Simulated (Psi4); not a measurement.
The Psi4 input:
```
memory 2 GB

molecule mol {
-1 2
Si   -0.006391   -0.001951    0.085235
H     0.045667    1.283842   -0.567511
H     0.043812   -1.256535   -0.625785
}

set {
  basis def2-tzvp
  reference uks
}

energy('blyp')
print_variables()
```

Problem. What is the computed nuclear repulsion energy (Psi4 with BLYP/def2-TZVP)?

Solution. 10.4769 Eh

Problem. What is the computed number of basis functions (BLYP/def2-TZVP)?

Solution. 49

Problem. Estimate the total energy that BLYP/def2-TZVP returns for this input.

Solution. -290.6181 Eh

Problem. Predict the <S^2> from BLYP/def2-TZVP.

Solution. 0.755

A gas-phase anion may not be bound at this level; its values then depend on the basis.

These values belong to the state on which the SCF converged, which isn't shown to be the lowest.
